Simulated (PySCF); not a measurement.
An unknown shows these calculated signals:

1H NMR (300 MHz, computed): δ 4.39 (dt, J = 54.6, 6.6 Hz, 2H), 1.59 (dqt, J = 27.4, 8.2, 6.6 Hz, 2H), 1.09 (t, J = 8.2 Hz, 3H).

13C{1H} NMR (computed): δ 89.4 (CH2, d, J = 234.5 Hz), 30.2 (CH2, d, J = 20.3 Hz), 12.6 (CH3, d, J = 4.0 Hz).

- J: B3LYP/pcJ-1 (spin–dipole term only in couplings to heteroatoms)
- B3LYP/pcSseg-2 with gauge-including orbitals
- geometry from PBE0-D3(BJ)/def2-SVP
- program: PySCF 2.14.0 with density-fitted response routines
- in vacuum, single conformer, averaged over atoms made equivalent by symmetry, fast rotation or ring inversion, no relativistic terms

Referencing at the same level of theory: 1H (31.39 ppm) and 13C (179.19 ppm) against TMS.

Task: Which of these does the molecule contain: an aldehyde, an N-methyl group, a CH3CH2 unit, a C≡C triple bond?

Result: 
- An aldehyde: no.
- An N-methyl group: no.
- A CH3CH2 unit: yes (δC 12.6, 30.2; δH 1.09 (t), 1.59 (dqt)).
- A C≡C triple bond: no.

The data belong to 1-Fluoropropane (SMILES CCCF); they needn't prove each group on their own.

Carbon signals by region: 1 at 50–100 ppm, 2 below 50 ppm.

Common functionals overestimate the size of one-bond C–F couplings by tens of Hz; these are unscaled. Multiplet labels drop couplings under 1 Hz and merge nearly equal ones. Unscaled 3J(H,H) at this level run about 10 % above measured values. Shifts are as computed. Against solution values, carbons near 30 ppm lie about +3 ppm off and those near 130 ppm about +8 ppm. Of 1211 compounds with measured shifts, 218 miss one by over three times the rms of a fit or turn the order of signals round; such compounds aren't used in these exercises. Chain 3J(H,H) values assume equally populated staggered rotamers: (2 J gauche + J anti)/3. Only one conformer was computed, so three-bond couplings in flexible chains and rings are approximate.

Wall times with 11 atoms in the input: B3LYP/pcJ-1 indirect spin-spin coupling, 14 s; B3LYP/pcSseg-2 NMR shielding, 22 s. They ran on one thread (processor not recorded). Each time covers all that its run computed.
